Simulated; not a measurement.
# LiMg₅: from a trial structure to a relaxed crystal

Method: DFT PBE, scalar-relativistic, plane waves, PAW. Cutoff 420 eV, Γ-centred k mesh, Gaussian smearing, no spin polarisation in the final step.

This is the end of a relaxation of cell and atoms.

```
CELL_PARAMETERS angstrom
0.00000 4.15585 4.15585
4.15585 0.00000 4.15585
4.15585 4.15585 0.00000
ATOMIC_POSITIONS crystal
Li 0.00000 0.00000 0.00000
Mg 0.12501 0.62500 0.62500
Mg 0.62500 0.62500 0.62500
Mg 0.62500 0.12501 0.62500
Mg 0.62500 0.62500 0.12501
Mg 0.25000 0.25000 0.25000
```

Formation energies are uncorrected and refer to the elements' standard structures at the same level.

(1) What space group does it have?

(2) How far does it lie from the elements in energy?

(3) Is it a metal?

Results:

(1) F-43m (No. 216). Conventional cell: a = 8.312 Å. 

(2) 0.07 eV/atom.

(3) Yes, bands cross the Fermi level on the 8×8×8 mesh.

The final run used a 8×8×8 mesh on its 6-atom cell and 0.10 eV smearing. The k mesh leaves about 4 meV/atom of noise in metals. The cell came from a trial start, so LiMg₅ may not exist in this structure.

Cost: 3 runs of about 0.49 core-minutes in all, on Intel Xeon 6975P-C (Granite Rapids) (shared hosts).